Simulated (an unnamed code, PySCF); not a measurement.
System: CH3N, charge 0, multiplicity 1. 
Geometry from a B3LYP-D3(BJ)/def2-TZVP (unnamed code) optimisation:
```xyz
5

C     -0.5561     0.1803     0.0310
N      0.6007    -0.3213    -0.0448
H     -1.4210    -0.4825    -0.0049
H     -0.7700     1.2493     0.1322
H      1.3223     0.4006     0.0002
```
Charge 0, spin multiplicity 1.

Total electronic energies in hartree. Cores are frozen in the correlated levels unless marked. No spin-orbit coupling. Non-relativistic unless marked X2C. CBS(X,Y): correlation extrapolated as X^-3; Hartree-Fock from the larger set. The bracket is a focal-point correction in the basis named.

| level | program | energy (Eh) |
|---|---|---|
| HF/aug-cc-pVQZ | unnamed code | -94.07545 |
| RI-HF/def2-TZVPPD | unnamed code | -94.07216 |
| PBE/def2-TZVPD | unnamed code | [?] |
| TPSS-D3(BJ)/def2-TZVPD | PySCF + dftd3 | -94.68580 |
| r2SCAN/def2-TZVPD | PySCF | -94.60752 |
| PBE0/6-31G* | unnamed code | -94.50847 |
| RI-MP2/def2-TZVPP | unnamed code | -94.44123 |
| RI-MP2/def2-QZVPPD | unnamed code | -94.47104 |
| CCSD/aug-cc-pVTZ | unnamed code | -94.46294 |
| CCSD(T)/STO-3G | unnamed code | -92.97452 |
| CCSD(T)/6-31G* | unnamed code | -94.34587 |
| CCSD(T)/def2-SVPD | unnamed code | -94.31606 |
| X2C-CCSD(T)/cc-pVTZ-DK | unnamed code | -94.51616 |
| RI-MP2/CBS(def2-TZVPP,def2-QZVPP)+[CCSD(T)-MP2]/def2-QZVPP | unnamed code | -94.5197 |
| CCSD(T)/CBS(def2-TZVPPD,def2-QZVPPD) | unnamed code | -94.5173 |

Question: Some entries are withheld; supply them.

Answer: 
- PBE/def2-TZVPD, energy (Eh): -94.54648
